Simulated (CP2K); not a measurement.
**N2H3 (hydrazinyl radical): UPBE/TZV2P-MOLOPT-PBE-GTH (core potential)**

Aim: the vertical ionisation energy of N2H3 (hydrazinyl radical) at UPBE/TZV2P-MOLOPT-PBE-GTH (core potential), from 2 runs. 

The results are computed with CP2K 2026.2.

2 further runs of the same task are left out: 2 set aside as unsound or not needed.

### Step 1. The structure to begin with

N2H3: 5 atoms, total charge 0, spin state doublet. As SMILES, `[NH]N`. The coordinates come from a PBE0-D4/def2-TZVP relaxation. This is one conformer, not always the lowest.

Bond lengths: N1–N2 1.338 Å, N1–H3 1.021 Å, N2–H4 1.008 Å, N2–H5 1.012 Å. Angles: N1–N2–H4 113.9°, N1–N2–H5 120.9°, N2–N1–H3 106.1°, H4–N2–H5 114.6°.

### Step 2. The energy at UPBE/TZV2P-MOLOPT-PBE-GTH (core potential)

gas.inp

```
&GLOBAL
  PROJECT_NAME gas
  RUN_TYPE ENERGY
  PRINT_LEVEL MEDIUM
&END GLOBAL

&FORCE_EVAL
  METHOD QS
  &DFT
    BASIS_SET_FILE_NAME BASIS_MOLOPT_UZH
    POTENTIAL_FILE_NAME POTENTIAL_UZH
    MULTIPLICITY 2
    UKS T
    &QS
      METHOD GPW
      EPS_DEFAULT 1.0E-10
    &END QS
    &MGRID
      CUTOFF 400
      REL_CUTOFF 50
      NGRIDS 4
    &END MGRID
    &POISSON
      PERIODIC NONE
      POISSON_SOLVER MULTIPOLE
    &END POISSON
    &SCF
      SCF_GUESS ATOMIC
      EPS_SCF 1.0E-06
      MAX_SCF 30
      &OT
        MINIMIZER DIIS
        PRECONDITIONER FULL_ALL
      &END OT
      &OUTER_SCF
        EPS_SCF 1.0E-06
        MAX_SCF 8
      &END OUTER_SCF
    &END SCF
    &XC
      &XC_FUNCTIONAL PBE
      &END XC_FUNCTIONAL
    &END XC
    &PRINT
      &MOMENTS
        PERIODIC F
        REFERENCE COM
        MAX_MOMENT 1
      &END MOMENTS
      &MO_CUBES
        NLUMO 3
        NHOMO -1
        WRITE_CUBE F
      &END MO_CUBES
      &HIRSHFELD OFF
      &END HIRSHFELD
    &END PRINT
  &END DFT
  &SUBSYS
    &CELL
      ABC 8.8 8.9 8.5
      PERIODIC NONE
    &END CELL
    &COORD
      UNIT bohr
      N     -0.3545126    -1.5458905     0.8580112
      N     -0.2431322     0.4452384    -0.6962696
      H      1.4358895    -1.7979799     1.5330781
      H     -1.9482131     1.1192848    -1.2094814
      H      1.1099495     1.7793283    -0.4853384
    &END COORD
    &TOPOLOGY
      &CENTER_COORDINATES
      &END CENTER_COORDINATES
    &END TOPOLOGY
    &KIND N
      BASIS_SET TZV2P-MOLOPT-PBE-GTH-q5
      POTENTIAL GTH-PBE-q5
    &END KIND
    &KIND H
      BASIS_SET TZV2P-MOLOPT-PBE-GTH-q1
      POTENTIAL GTH-PBE-q1
    &END KIND
  &END SUBSYS
&END FORCE_EVAL
```

The run is started by

```
OMP_NUM_THREADS=1 cp2k.psmp -i gas.inp -o gas.out
```

The log of the run:

```text
CP2K| version string:                                       CP2K version 2026.2
[...]
 GLOBAL| Method name                                                        CP2K
[...]
 GLOBAL| Run type                                                         ENERGY
[...]
 DFT| Spin unrestricted (spin-polarized) Kohn-Sham calculation               UKS
 DFT| Multiplicity                                                             2
[...]
 DFT| Charge                                                                   0
[...]
 FUNCTIONAL| PBE:
 QS| Method:                                                                 GPW
[...]
 QS| Density cutoff [a.u.]:                                                200.0
[...]
 QS| Relative density cutoff [a.u.]:                                        25.0
[...]
                             - Atoms:                                          5
[...]
                             - Spherical basis functions:                    100
[...]
 Number of electrons:                                                          7
[...]
     1 OT DIIS     0.15E+00    1.0     0.09673575       -19.6042223042 -1.96E+01
[...]
    24 OT DIIS     0.15E+00    1.0     0.00000088       -21.6073165567 -3.39E-10
  *** SCF run converged in    24 steps ***
[...]
  Overlap energy of the core charge distribution:               0.00000028747160
  Self energy of the core charge distribution:                -53.91393203421735
  Core Hamiltonian energy:                                     16.15184596279769
  Hartree energy:                                              22.27643358593795
  Exchange-correlation energy:                                 -6.12166435865698
  Total energy:                                               -21.60731655666708
[...]
                     Mulliken Population Analysis
 #  Atom  Element  Kind  Atomic population (alpha,beta) Net charge  Spin moment
       1     N        1         2.921845     2.205928    -0.127773     0.715916
       2     N        1         2.594309     2.334600     0.071091     0.259710
       3     H        2         0.498397     0.493641     0.007962     0.004756
       4     H        2         0.489487     0.482395     0.028118     0.007092
       5     H        2         0.495962     0.483436     0.020602     0.012527
 # Total charge and spin        7.000000     6.000000     0.000000     1.000000
[...]
  Dipole moment [Debye]
    X=  0.1094830E+01 Y=  0.2265159E+01 Z= -0.4240608E+00  Total=      2.5513574
[...]
 WARNING : did not converge in ot_eigensolver
 number of iterations          299  exceeded maximum
 current gradient / target gradient   3.0928985085926415E-004  /    1.0000000000000001E-005
[...]
 WARNING : did not converge in ot_eigensolver
 number of iterations          299  exceeded maximum
 current gradient / target gradient   2.1019252518465826E-004  /    1.0000000000000001E-005
[...]
 HOMO - LUMO gap [eV] :    4.352818
 ENERGY| Total FORCE_EVAL ( QS ) energy [hartree]            -21.607316556667080
[...]
```

Wall time 28 s (1 thread of Arm Neoverse V2, shared host); peak memory 0.71 GiB.

### Step 3. The singlet cation, same level

molecule.xyz

```xyz
5

N     -0.187600    -0.818050     0.454040
N     -0.128660     0.235610    -0.368450
H      0.759840    -0.951450     0.811270
H     -1.030950     0.592300    -0.640030
H      0.587360     0.941580    -0.256830
```

molecule.inp

```
&GLOBAL
   PROJECT_NAME molecule
   RUN_TYPE ENERGY
   PRINT_LEVEL MEDIUM
&END
&FORCE_EVAL
   METHOD Quickstep
   &DFT
      BASIS_SET_FILE_NAME BASIS_MOLOPT_UZH
      POTENTIAL_FILE_NAME POTENTIAL_UZH
      CHARGE 1
      &QS
         METHOD GPW
         EPS_DEFAULT 1.0E-10
      &END
      &MGRID
         CUTOFF 400
         REL_CUTOFF 50
         NGRIDS 4
      &END
      &POISSON
         PERIODIC NONE
         POISSON_SOLVER MULTIPOLE
      &END
      &SCF
         SCF_GUESS ATOMIC
         EPS_SCF 1.0E-06
         MAX_SCF 80
         ADDED_MOS 5
         &DIAGONALIZATION
            ALGORITHM STANDARD
         &END
         &MIXING
            METHOD BROYDEN_MIXING
            ALPHA 0.2
            NBUFFER 8
         &END
      &END
      &XC
         &XC_FUNCTIONAL PBE
         &END
      &END
      &PRINT
         &MOMENTS
            PERIODIC F
            REFERENCE COM
            MAX_MOMENT 1
         &END
         &MO ON
            ENERGIES T
            OCCUPATION_NUMBERS T
            NDIGITS 6
            &EACH
               QS_SCF 0
            &END
            ADD_LAST NUMERIC
         &END
         &HIRSHFELD OFF
         &END
      &END
   &END
   &SUBSYS
      &CELL
         ABC 8.8 8.9 8.5
         PERIODIC NONE
      &END
      &TOPOLOGY
         COORD_FILE_NAME molecule.xyz
         COORD_FILE_FORMAT XYZ
         &CENTER_COORDINATES
         &END
      &END
      &KIND N
         BASIS_SET TZV2P-MOLOPT-PBE-GTH-q5
         POTENTIAL GTH-PBE-q5
      &END
      &KIND H
         BASIS_SET TZV2P-MOLOPT-PBE-GTH-q1
         POTENTIAL GTH-PBE-q1
      &END
   &END
&END
```

The run is started by

```
OMP_NUM_THREADS=1 cp2k.psmp -i molecule.inp > molecule.out 2>&1
```

The log of the run:

```text
CP2K| version string:                                       CP2K version 2026.2
[...]
 GLOBAL| Method name                                                        CP2K
[...]
 GLOBAL| Run type                                                         ENERGY
[...]
 DFT| Spin restricted Kohn-Sham (RKS) calculation                            RKS
 DFT| Multiplicity                                                             1
[...]
 DFT| Charge                                                                   1
[...]
 FUNCTIONAL| PBE:
 QS| Method:                                                                 GPW
[...]
 QS| Density cutoff [a.u.]:                                                200.0
[...]
 QS| Relative density cutoff [a.u.]:                                        25.0
[...]
                             - Atoms:                                          5
[...]
                             - Spherical basis functions:                    100
[...]
 Number of electrons:                                                         12
[...]
     1 NoMix/Diag. 0.20E+00    0.6     0.83945181       -20.6250218980 -2.06E+01
[...]
    26 Broy./Diag. 0.20E+00    0.7     0.00000073       -21.3026252012 -6.36E-07
  *** SCF run converged in    26 steps ***
[...]
  Overlap energy of the core charge distribution:               0.00000028747132
  Self energy of the core charge distribution:                -53.91393203421735
  Core Hamiltonian energy:                                     15.53866784927297
  Hartree energy:                                              22.81650454089520
  Exchange-correlation energy:                                 -5.74386584462731
  Total energy:                                               -21.30262520120517
[...]
                     Mulliken Population Analysis
 #  Atom  Element  Kind  Atomic population                           Net charge
       1     N        1          4.755833                              0.244167
       2     N        1          4.617701                              0.382299
       3     H        2          0.882376                              0.117624
       4     H        2          0.867475                              0.132525
       5     H        2          0.876616                              0.123384
 # Total charge                             12.000000                  1.000000
[...]
  Dipole moment [Debye]
    X=  0.1362775E+01 Y=  0.2298309E+01 Z= -0.3523645E+00  Total=      2.6950960
 ENERGY| Total FORCE_EVAL ( QS ) energy [hartree]            -21.302625201205167
[...]
```

Wall time 20 s (1 thread of Arm Neoverse V2, shared host); peak memory 0.96 GiB.

### Step 4. Results

At UPBE/TZV2P-MOLOPT-PBE-GTH (core potential):

| quantity | value |
| --- | --- |
| doublet N2H3: total energy | -21.60732 Eh |
| doublet N2H3: dipole moment | 2.55 D |
| doublet N2H3: HOMO energy (highest over α and β) | -3.93 eV |
| doublet N2H3: LUMO energy (lowest over α and β) | -1.94 eV |
| doublet N2H3: ⟨S²⟩ | 0.753 |
| singlet cation: total energy | -21.30263 Eh |
| singlet cation: HOMO energy | -15.76 eV |
| singlet cation: LUMO energy | -12.67 eV |
| singlet cation: HOMO–LUMO gap | 3.08 eV |
| vertical ionisation energy (to the singlet cation) | 8.291 eV |

**Reading.** The vertical ionisation energy comes to 8.29 eV (800 kJ/mol). Only the singlet of the ionised species was computed; a triplet could lie lower.
